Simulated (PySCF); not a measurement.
# C3H4 (SMILES [CH]C=C) at URI-MP2/pcseg-1 (density fitting, max memory mb 1860)

Wanted: the energy of C3H4. Input form: a Python script.

The results are computed with PySCF 2.14.0.

## 1. The structure to begin with

The species is C3H4 (7 atoms), meant as a triplet with charge 0. SMILES: `[CH]C=C`. Geometry: relaxed at GFN2-xTB. This is one conformer, not always the lowest.

Bond lengths: C1–C2 1.341 Å, C2–C3 1.378 Å, C1–H4 1.066 Å, C2–H5 1.098 Å, C3–H6 1.075 Å, C3–H7 1.074 Å. Angles: C1–C2–C3 126.6°, C1–C2–H5 117.3°, C3–C2–H5 116.0°, C2–C1–H4 136.0°, C2–C3–H6 120.8°, C2–C3–H7 121.3°, H6–C3–H7 117.9°.

## 2. A single-point energy at URI-MP2/pcseg-1 (density fitting, max memory mb 1860)

input.py

```python
from pyscf import gto, mp
from pyscf import df

system = gto.M(
    atom='''
C     -1.408180    -0.048670    -0.096440
C     -0.091570    -0.004980    -0.345170
C      0.921450     0.032630     0.588920
H     -2.298100    -0.076470    -0.681850
H      0.223030     0.000440    -1.397450
H      0.700440     0.032550     1.640460
H      1.952930     0.064500     0.291520
''',
    charge=0,
    spin=2,
    max_memory=1860,
    verbose=4,
    basis='pcseg-1',
)

mf = system.UHF()
mf = mf.density_fit(auxbasis=df.aug_etb(system, beta=2.0))
mf.init_guess = 'huckel'
mf.diis_start_cycle = 8
mf.max_cycle = 100
mf.damp = 0.4
mf = mf.newton()
mf.kernel()

pt = mp.MP2(mf).density_fit().run()
etot = pt.e_tot
print('E(%s) = %.9f' % ('RI-MP2', etot))
mf.analyze()
```

Started as:

```console
$ OMP_NUM_THREADS=1 python input.py
```

Log:

```text
PySCF version 2.14.0

[... 88 lines left out ...]
Atomic HF for atom  C  converged. SCF energy = -37.318528820682
[... 7 lines left out ...]
WARN: HOMO -0.101196064610744 >= LUMO -0.102205353281544
[... 26 lines left out ...]
WARN: Even tempered Gaussians are generated as DF auxbasis for  C H
[... 10 lines left out ...]
Nuclear Repulsion Energy =              59.227790238901292
[... 1 line left out ...]
Two-electron Energy =                   96.992145690905332
[... 1 line left out ...]
DFT Exchange-Correlation Energy =      -16.985565998689225
[... 4 lines left out ...]
MO #2   energy= -11.2303851240463  | -11.2089170357012  occ= 1 | 1
[... 2 lines left out ...]
MO #62  energy= 3.962849289077     | 3.97518467792049   occ= 0 | 0
[... 90 lines left out ...]
Dipole moment(X, Y, Z, Debye):  0.18548,  0.00812, -0.57135
```

Wall time 1.5 s (1 thread of Intel Xeon 6975P-C (Granite Rapids), shared host); peak memory 0.15 GiB.

## 3. Outcome

At URI-MP2/pcseg-1 (density fitting, max memory mb 1860):

```
                                                  quantity          value
                                              total energy  -116.14256 Eh
                      dipole moment (Hartree–Fock density)         0.60 D
HOMO energy (Hartree–Fock orbitals) (highest over α and β)       -9.44 eV
 LUMO energy (Hartree–Fock orbitals) (lowest over α and β)        3.02 eV
                                        correlation energy     -344.1 mEh
                         ⟨S²⟩ of the reference determinant          2.212
```

In words: ⟨S²⟩ is 2.21 where a pure triplet has 2.00: the reference is spin-contaminated. Mulliken charges of the mean-field density run from -0.27 on C2 to +0.13 on H5.
